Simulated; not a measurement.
The gradient vanishes at this geometry of ammonia (point group C3v).

```xyz
4

N      0.0034    -0.0035     0.3101
H     -0.5654    -0.7516    -0.1054
H     -0.3709     0.8661    -0.0895
H      0.9328    -0.1110    -0.1150
```
Charge 0, spin multiplicity 1.

Problem. Minimum or saddle, according to PBE/6-31G*, restricted?

Solution. Minimum. Vibrational wavenumbers (cm⁻¹): 1120, 1687, 1687, 3346, 3486, 3486.
